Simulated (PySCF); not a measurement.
Compound: C₃H₇P.
SMILES: `C=CPC`

Jobs on this species (11 atoms, 40 electrons) with PySCF (density fitting). Hardware of each: an Intel Xeon 6975P-C with one thread, shared host. Times come from a shared host and carry two figures at best. Peak memory is the resident size of the whole Python process, interpreter and libraries included.

| level and settings | work | basis functions | SCF cycles | wall time | peak memory |
| --- | --- | --- | --- | --- | --- |
| HF/pcSseg-2 | shieldings | 249 | ? | ? | ? |
| LDA/pcSseg-2 | shieldings | 249 | ? | ? | ? |
| PBE/pcSseg-2 | shieldings | 249 | ? | ? | ? |
| B3LYP/pcSseg-2 | shieldings | 249 | 14 | 14 s | 1.0 GiB |
| PBE0-D3(BJ)/def2-SVP, grid level 1 | geometry optimisation from a GFN2-xTB start shaken at random | 95 | 36 | 10 s | 0.39 GiB |
| PBE0/pcSseg-2 | shieldings | 249 | 14 | 14 s | 1.0 GiB |
| BLYP/pcSseg-2 | shieldings | 249 | 14 | 20 s | 1.0 GiB |
| OPBE/pcSseg-2 | shieldings | 249 | 15 | 21 s | 0.95 GiB |
| B97-D/pcSseg-2 | shieldings | 249 | 15 | 21 s | 1.0 GiB |

Question: Fill in the missing figures.

Answer: 
- HF/pcSseg-2; shieldings: 7.8 s, 1.1 GiB, 10 SCF cycles
- LDA/pcSseg-2; shieldings: 17 s, 0.88 GiB, 14 SCF cycles
- PBE/pcSseg-2; shieldings: 20 s, 1.0 GiB, 14 SCF cycles

Question: What do all jobs in the table cost together?

Answer: About 2.4 min; the longest takes about 15 % of that, and about 2.7 times as long as the shortest.
